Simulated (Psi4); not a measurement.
# C2H2O (oxirene) at HF/aug-cc-pVTZ (density fitting, sweep point 2)

What is the vertical ionisation energy of C2H2O (oxirene) at HF/aug-cc-pVTZ (density fitting, sweep point 2)? 

The results are computed with Psi4 1.11.

**1. The system as given**

C2H2O has 5 atoms, charge 0, and is taken as a singlet. SMILES: `C1=CO1`. Geometry: relaxed at PBE0-D4/def2-TZVP.

Bond lengths: C1–C2 1.260 Å, C1–O3 1.481 Å, C2–O3 1.480 Å, C1–H4 1.071 Å, C2–H5 1.071 Å. Angles: C1–C2–O3 64.8°, C2–C1–O3 64.8°, C1–O3–C2 50.4°, C1–C2–H5 162.0°, O3–C2–H5 133.2°, C2–C1–H4 162.0°, O3–C1–H4 133.2°.

**2. The energy at HF/aug-cc-pVTZ (density fitting, sweep point 2)**

Contents of calc.inp:

```
memory 1.6 GB

molecule mol {
  0 1
  C     -1.04089894    -0.34011291    -0.53231695
  C      0.87019998     0.78206316     0.33686258
  O      0.75812033    -1.96244279     0.86740319
  H     -2.79520729    -0.70874178    -1.47347615
  H      2.20782372     2.22919653     0.80150844
  units bohr
  symmetry c1
}

set globals {
  basis    aug-cc-pVTZ
  puream   true
  scf_type df
}

E = energy("scf")
```

Launch:

```
psi4 -i calc.inp -o calc.out -n 1
```

calc.out (excerpt; [...] marks lines left out):

```text
[...]
  Running in c1 symmetry.
[...]
  Nuclear repulsion =   61.888748815157371
[...]
  Multiplicity = 1
[...]
  Nalpha       = 11
  Nbeta        = 11
[...]
    Number of basis functions: 184
[...]
   @DF-RHF iter   1:  -151.59021038533305   -7.38077e-01   1.89553e-03 DIIS/ADIIS
[...]
   @DF-RHF iter   7:  -151.64787136878363   -4.38793e-07   7.41233e-07 DIIS
[...]
    Orbital Energies [Eh]
    ---------------------
    Doubly Occupied:
       1A    -20.569468     2A    -11.311169     3A    -11.308543
       4A     -1.390370     5A     -0.965285     6A     -0.820675
       7A     -0.723238     8A     -0.589339     9A     -0.525563
      10A     -0.520390    11A     -0.339561
[...]
  @DF-RHF Final Energy:  -151.64787136878363
   => Energetics <=
    Nuclear Repulsion Energy =             61.8887488151573706
    One-Electron Energy =                -328.9459491322202211
    Two-Electron Energy =                 115.4093289482792244
    Total Energy =                       -151.6478713687836262
[...]
 Multipole Moments:
 ------------------------------------------------------------------------------------
     Multipole            Electronic (a.u.)      Nuclear  (a.u.)        Total (a.u.)
 ------------------------------------------------------------------------------------
 L = 1.  Multiply by 2.5417464519 to convert [e a0] to [Debye]
 Dipole X            :          0.1756433           -0.5140665           -0.3384232
 Dipole Y            :         -0.4544911            1.3306579            0.8761668
 Dipole Z            :          0.2008819           -0.5880856           -0.3872037
 Magnitude           :                                                    1.0159357
[...]
```

Run time: 4.2 s. Hardware: 1 thread of Intel Xeon at 2.70GHz, shared host; peak memory 0.32 GiB.

**3. The doublet cation**

Contents of job.inp:

```
memory 1600 mb

molecule molecule1 {
  1 2
  C     -1.04089894    -0.34011291    -0.53231695
  C      0.87019998     0.78206316     0.33686258
  O      0.75812033    -1.96244279     0.86740319
  H     -2.79520729    -0.70874178    -1.47347615
  H      2.20782372     2.22919653     0.80150844
  units au
  symmetry c1
}

set globals {
  basis     aug-cc-pVTZ
  reference uhf
  puream    true
  scf_type  df
  maxiter   100
}

energy("hf")
```

Launch:

```
psi4 job.inp job.out -n 1
```

job.out (excerpt; [...] marks lines left out):

```text
[...]
  Running in c1 symmetry.
[...]
  Nuclear repulsion =   61.888748815157371
[...]
  Multiplicity = 2
[...]
  Nalpha       = 11
  Nbeta        = 10
[...]
    Number of basis functions: 184
[...]
   @DF-UHF iter   1:  -151.31804216777090   -4.65908e-01   1.42675e-03 ADIIS/DIIS
[...]
   @DF-UHF iter  11:  -151.37210474128977   -1.63346e-07   6.07938e-07 DIIS
[...]
   @S^2 Observed:                7.705538511E-01
[...]
    Orbital Energies [Eh]
    ---------------------
    Alpha Occupied:
       1A    -21.010240     2A    -11.640260     3A    -11.637543
       4A     -1.801710     5A     -1.328532     6A     -1.125148
       7A     -1.028869     8A     -1.027621     9A     -0.905529
      10A     -0.880737    11A     -0.713140
    Alpha Virtual:
      12A     -0.156526    13A     -0.112536    14A     -0.105593
      15A     -0.092732    16A     -0.070189    17A     -0.052563
      18A     -0.049381    19A     -0.020298    20A     -0.016332
      21A     -0.010905    22A     -0.004191    23A      0.006825
      24A      0.018770    25A      0.027449    26A      0.058596
[...]
  @DF-UHF Final Energy:  -151.37210474128977
   => Energetics <=
    Nuclear Repulsion Energy =             61.8887488151573706
    One-Electron Energy =                -321.5609433447593801
    Two-Electron Energy =                 108.3000897883122207
    Total Energy =                       -151.3721047412897747
  UHF NO Occupations:
  HONO-2 :    9  A 1.9977277
  HONO-1 :   10  A 1.9950399
[...]
 Multipole Moments:
 ------------------------------------------------------------------------------------
     Multipole            Electronic (a.u.)      Nuclear  (a.u.)        Total (a.u.)
 ------------------------------------------------------------------------------------
 L = 1.  Multiply by 2.5417464519 to convert [e a0] to [Debye]
 Dipole X            :          0.1494591           -0.5140665           -0.3646074
 Dipole Y            :         -0.3868643            1.3306579            0.9437936
 Dipole Z            :          0.1709464           -0.5880856           -0.4171391
 Magnitude           :                                                    1.0943902
[...]
```

Wall time 4.8 s (1 thread of Intel Xeon at 2.70GHz, shared host); peak memory 0.32 GiB.

**4. Summary of results**

Level: HF/aug-cc-pVTZ (density fitting, sweep point 2).

| quantity | value |
| --- | --- |
| singlet C2H2O: total energy | -151.64787 Eh |
| singlet C2H2O: dipole moment | 2.58 D |
| singlet C2H2O: HOMO energy | -9.24 eV |
| singlet C2H2O: LUMO energy | 0.75 eV |
| singlet C2H2O: HOMO–LUMO gap | 9.99 eV |
| doublet cation: total energy | -151.37210 Eh |
| doublet cation: HOMO energy (highest over α and β) | -19.41 eV |
| doublet cation: LUMO energy (lowest over α and β) | -5.51 eV |
| doublet cation: ⟨S²⟩ | 0.771 |
| vertical ionisation energy (to the doublet cation) | 7.504 eV |

The vertical ionisation energy comes to 7.50 eV (724 kJ/mol). −ε(HOMO) before ionisation, 9.24 eV, is 1.74 eV above this ionisation energy.
